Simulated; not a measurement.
Program: an electronic-structure code.

input.yaml

```yaml
crystal:
  periodic: [false, false, false]
  atoms:
    - { symbol: C, position_ang: [-0.188457, 1.573451, -0.690623] }
    - { symbol: C, position_ang: [0.148611, 0.299633, -0.529453] }
    - { symbol: O, position_ang: [-0.22079, -0.297822, 0.683215] }
    - { symbol: C, position_ang: [0.014989, -1.476964, 0.997151] }
    - { symbol: H, position_ang: [0.078229, 2.082283, -1.619965] }
    - { symbol: H, position_ang: [-0.72681, 2.126821, 0.083826] }
    - { symbol: H, position_ang: [0.682302, -0.358495, -1.220884] }
    - { symbol: H, position_ang: [-0.33975, -1.796674, 1.985755] }
    - { symbol: H, position_ang: [0.551676, -2.152231, 0.310997] }
magnetization:
  spin_polarized: true
  initial_magnetization: 1
total_charge: 1
basis:
  gaussian: { orbitals: def2-SVP }
hamiltonian:
  xc: pbe0
  dispersion: d4
neb:
  order_check: false
  images: 5
  f_tol: 0.05
  max_iterations: 8
  final_atoms:
    - { symbol: C, position_ang: [-0.30012979, 1.59597996, -0.21618608] }
    - { symbol: C, position_ang: [0.05075168, 0.41772733, 0.34747688] }
    - { symbol: O, position_ang: [0.70667732, -1.54272615, -0.78216491] }
    - { symbol: C, position_ang: [-0.04162365, -0.97407138, 0.07264539] }
    - { symbol: H, position_ang: [-0.82322447, 1.69047526, -1.17088121] }
    - { symbol: H, position_ang: [-0.07180933, 2.49985009, 0.35977369] }
    - { symbol: H, position_ang: [0.67879439, -2.56283723, -0.71976105] }
    - { symbol: H, position_ang: [-0.6658529, -1.61817944, 0.72035275] }
    - { symbol: H, position_ang: [0.46641676, 0.49378356, 1.38876353] }
  initial_path:
    images:
      - { positions_ang: [[-0.188457, 1.573451, -0.690623], [0.148611, 0.299633, -0.529453], [-0.22079, -0.297822, 0.683215], [0.014989, -1.476964, 0.997151], [0.078229, 2.082283, -1.619965], [-0.72681, 2.126821, 0.083826], [0.682302, -0.358495, -1.220884], [-0.33975, -1.796674, 1.985755], [0.551676, -2.152231, 0.310997]] }
      - { positions_ang: [[-0.13806106, 1.51721359, -0.76875755], [0.18387248, 0.24119398, -0.58517359], [-0.18011935, -0.33826652, 0.6254], [0.04600933, -1.51465247, 0.95021021], [0.12617323, 2.01328718, -1.69984911], [-0.66423038, 2.08771364, -0.00541678], [0.35959219, 0.02942993, -0.73748585], [-0.30286584, -1.82545802, 1.94039199], [0.5696294, -2.2104593, 0.28069969]] }
      - { positions_ang: [[-0.08766511, 1.46097618, -0.8468921], [0.21913396, 0.18275497, -0.64089419], [-0.1394487, -0.37871105, 0.56758499], [0.07702966, -1.55234094, 0.90326943], [0.17411746, 1.94429135, -1.77973322], [-0.60165076, 2.04860628, -0.09465957], [0.03688237, 0.41735486, -0.2540877], [-0.26598167, -1.85424204, 1.89502898], [0.5875828, -2.2686876, 0.25040239]] }
      - { positions_ang: [[-0.03726917, 1.40473877, -0.92502666], [0.25439544, 0.12431595, -0.69661478], [-0.09877805, -0.41915557, 0.50976999], [0.10804999, -1.59002941, 0.85632864], [0.2220617, 1.87529553, -1.85961733], [-0.53907114, 2.00949892, -0.18390235], [-0.28582744, 0.80527979, 0.22931044], [-0.22909751, -1.88302607, 1.84966597], [0.6055362, -2.32691589, 0.22010508]] }
      - { positions_ang: [[-0.12488938, 1.46848583, -0.68874646], [0.18651418, 0.22211975, -0.34858423], [0.16970707, -0.7936791, 0.07912502], [0.05815878, -1.38471007, 0.59510089], [-0.12636703, 1.81368877, -1.63003863], [-0.38331721, 2.17294931, -0.002677], [0.03571317, -0.31742589, -0.08704672], [-0.37468264, -1.79474386, 1.47322823], [0.55916305, -1.38668274, 0.6096579]] }
      - { positions_ang: [[-0.21250958, 1.53223289, -0.45246627], [0.11863293, 0.31992354, -0.00055367], [0.43819219, -1.16820263, -0.35151995], [0.00826756, -1.17939072, 0.33387314], [-0.47479575, 1.75208201, -1.40045992], [-0.22756327, 2.3363997, 0.17854835], [0.35725378, -1.44013156, -0.40340389], [-0.52026777, -1.70646165, 1.09679049], [0.51278991, -0.44644959, 0.99921071]] }
      - { positions_ang: [[-0.30012979, 1.59597996, -0.21618608], [0.05075168, 0.41772733, 0.34747688], [0.70667732, -1.54272615, -0.78216491], [-0.04162365, -0.97407138, 0.07264539], [-0.82322447, 1.69047526, -1.17088121], [-0.07180933, 2.49985009, 0.35977369], [0.67879439, -2.56283723, -0.71976105], [-0.6658529, -1.61817944, 0.72035275], [0.46641676, 0.49378356, 1.38876353]] }
```

Command:

```bash
$ dft run input.yaml --threads 1 --pin off --max-ram 2048MiB --backend cpu --events-out ev --progress --plain --runs-dir out
```

**Question.** What does the program answer?

**Answer.** The program refused the input.

```
Error: a molecule whose nuclei and cores have a total charge of 31 cannot have a net charge of 1 together with 1 unpaired electrons
```

Cost: the PBE0-D4/def2-SVP path search behind this (9 atoms in its input) lasted 0.03 s of wall time on one thread of Arm Neoverse V1. The host was shared, and the program was a development build.
